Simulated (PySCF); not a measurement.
# C3H3N (acrylonitrile): levels of theory compared

Wanted: a comparison of 6 runs (BHLYP/6-311+G**, BLYP/6-311+G**, CAM-B3LYP/6-311+G**, PBE0/6-311+G**, TPSS/6-311+G**, wB97M-V/6-311+G**) of C3H3N (acrylonitrile). 

The calculation is run with PySCF 2.14.0.

1 further run of the same task is left out (set aside as unsound or not needed).

## (1) The system as given

C3H3N: 7 atoms, total charge 0, spin state singlet. As SMILES, `C=CC#N`. The coordinates come from a PBE0-D4/def2-TZVP relaxation.

Bond lengths: C1–C2 1.329 Å, C2–C3 1.423 Å, C3–N4 1.152 Å, C1–H5 1.083 Å, C1–H6 1.083 Å, C2–H7 1.085 Å. Angles: C1–C2–C3 122.7°, C2–C3–N4 178.9°, C1–C2–H7 121.5°, C3–C2–H7 115.8°, C2–C1–H5 121.6°, C2–C1–H6 120.6°, H5–C1–H6 117.9°.

## (2) A single-point energy at BHLYP/6-311+G(d,p) (run 1)

The input, run.py:

```python
from pyscf import gto, dft

mol = gto.Mole()
mol.atom = '''
C     -1.022039     1.567622    -0.662462
C      0.702184     0.198837     0.546906
C      0.781062    -2.486653     0.413529
N      0.878949    -4.659592     0.331420
H     -2.465393     0.692944    -1.820373
H     -1.021397     3.608262    -0.514969
H      2.146634     1.078561     1.705950
'''
mol.max_memory = 1860
mol.verbose = 4
mol.basis = '6-311+g**'
mol.unit = 'bohr'
mol.build()

mf = dft.RKS(mol)
mf.xc = 'bhandhlyp'
mf.conv_tol = 1e-10
mf.grids.level = 5
mf.kernel()
if not mf.converged:
    mf = mf.newton().run(mf.mo_coeff, mf.mo_occ)

energy = mf.e_tot
print(f'total energy: {energy:.8f} hartree')
```

Run with:

```
$ OMP_NUM_THREADS=1 python run.py
```

Output:

```text
PySCF version 2.14.0

[... 77 lines left out ...]
converged SCF energy = -170.771132459518
total energy: -170.77113246 hartree
```

Run time: 25 s. Hardware: 1 thread of Arm Neoverse V1, shared host; peak memory 0.53 GiB.

## (3) The energy at BLYP/6-311+G(d,p) (run 2)

The input, run.py:

```python
from pyscf import gto, dft

mol = gto.M(
    atom=[
    ('C', (-0.540840, 0.829550, -0.350560)),
    ('C', (0.371580, 0.105220, 0.289410)),
    ('C', (0.413320, -1.315880, 0.218830)),
    ('N', (0.465120, -2.465750, 0.175380)),
    ('H', (-1.304630, 0.366690, -0.963300)),
    ('H', (-0.540500, 1.909410, -0.272510)),
    ('H', (1.135950, 0.570750, 0.902750)),
],
    basis='6-311+g**',
    max_memory=1860,
    verbose=4,
)

mf = dft.RKS(mol)
mf.xc = 'blyp'
mf.conv_tol = 1e-10
mf.grids.level = 5
mf.kernel()
if not mf.converged:
    mf = mf.newton().run(mf.mo_coeff, mf.mo_occ)

etot = mf.e_tot
print('E(%s) = %.9f' % ('BLYP', etot))
```

Run with:

```
$ OMP_NUM_THREADS=1 python run.py
```

Output:

```text
PySCF version 2.14.0

[... 79 lines left out ...]
converged SCF energy = -170.825755861857
E(BLYP) = -170.825755862
```

Run time: 24 s. Hardware: 1 thread of Arm Neoverse V1, shared host; peak memory 0.53 GiB.

Runs 3 to 5 aren't shown in full; the table further down has their settings and results.

## (4) A single-point energy at wB97M-V/6-311+G(d,p) (run 6)

The input, calc.py:

```python
# C=CC#N
from pyscf import gto, dft

mol = gto.M(
    atom='''
C     -1.022039     1.567622    -0.662462
C      0.702184     0.198837     0.546906
C      0.781062    -2.486653     0.413529
N      0.878949    -4.659592     0.331420
H     -2.465393     0.692944    -1.820373
H     -1.021397     3.608262    -0.514969
H      2.146634     1.078561     1.705950
''',
    max_memory=1860,
    unit='bohr',
    verbose=3,
    basis='6-311+g**',
    spin=0,
)

mf = dft.RKS(mol)
mf.xc = 'wb97m-v'
mf.conv_tol = 1e-10
mf.nlcgrids.level = 1
mf.grids.level = 5
mf.kernel()
if not mf.converged:
    mf = mf.newton().run(mf.mo_coeff, mf.mo_occ)

e_final = mf.e_tot
print(f'total energy: {e_final:.8f} hartree')
```

Run with:

```
$ OMP_NUM_THREADS=1 python calc.py
```

Output:

```text
converged SCF energy = -170.810339934653
total energy: -170.81033993 hartree
```

Wall time 1.7 min (1 thread of Arm Neoverse V1, shared host); peak memory 0.59 GiB.

## (5) All runs side by side

```tsv
run	level	nlc grid	energy (Eh)	dipole moment (D)	HOMO energy (eV)	LUMO energy (eV)	wall time
1	BHLYP/6-311+G**	–	-170.771132	4.18	-9.45	-0.70	25 s
2	BLYP/6-311+G**	–	-170.825756	3.94	-7.21	-2.59	24 s
3	CAM-B3LYP/6-311+G**	–	-170.785969	4.10	-9.80	-0.65	33 s
4	PBE0/6-311+G**	–	-170.665826	4.05	-8.50	-1.76	25 s
5	TPSS/6-311+G**	–	-170.907929	3.96	-7.36	-2.53	68 s
6	wB97M-V/6-311+G**	1	-170.810340	4.05	-10.68	0.30	1.7 min
```

## (6) What came out

| quantity | value |
| --- | --- |
| run 6: total energy | -170.81034 Eh |
| run 6: dipole moment | 4.05 D |
| run 6: HOMO energy | -10.68 eV |
| run 6: LUMO energy | 0.30 eV |
| run 6: HOMO–LUMO gap | 10.98 eV |

In words: The dipole moment (its size) runs from 3.94 D (BLYP/6-311+G**) to 4.18 D (BHLYP/6-311+G**). The HOMO–LUMO gap runs from 4.63 eV (BLYP/6-311+G**) to 10.98 eV (wB97M-V/6-311+G**). Totals of different functionals can't be ranked against each other. All runs together took 4.6 min, the longest 1.7 min.
